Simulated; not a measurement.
Consider the isomerisation: `CC1=CS1` → `C=C=CS`.

Gas-phase electronic energies from the program, PBE0-D4/def2-TZVP geometries. CCSD(T)/CBS adds triple-zeta CCSD(T) − MP2 to the extrapolated MP2 energy (def2 sets, frozen cores). Functionals use def2-TZVPP. Each species was taken in one conformer, which may not be the lowest.

| species | LC-ωPBE energy (Eh) |
| --- | --- |
| `CC1=CS1` | -514.68121 |
| `C=C=CS` | -514.69732 |

**Question.** Work out ΔE.

**Answer.** ΔE = (-514.69732) − (-514.68121) = -0.01611 Eh = -42.3 kJ/mol. CCSD(T)/CBS gives -49.7 kJ/mol.

**Question.** What do rigid-rotor, harmonic-oscillator terms from PBE0-D4/def2-TZVP frequencies (298.15 K, 1 bar) make of the CCSD(T)/CBS value? (Estimate.)

**Answer.** Computed: ΔZPE = -5.9 kJ/mol, ΔH = -55.1 kJ/mol, ΔS = 3 J/(mol·K), ΔG = -56.0 kJ/mol.

Largest T1 diagnostic among the species: 0.013.

In def2-TZVPP, CCSD(T) changes the Hartree–Fock value by +15.9 kJ/mol (the triples alone add +2.6 kJ/mol) and MP2 changes it by +31.9 kJ/mol. From BLYP to BHLYP (50 % exact exchange), in def2-TZVPP and without D4, ΔE moves by +7.6 kJ/mol.

Wall-clock times of runs on species here (8 atoms): LC-wPBE/def2-TZVPP single point (2 runs), 2 to 2.1 s each; PBE0-D4/def2-TZVP vibrational analysis (2 runs), 80 to 81 s each. They ran on 2 threads of Arm Neoverse V2. The hosts were shared, and the program was a development build.
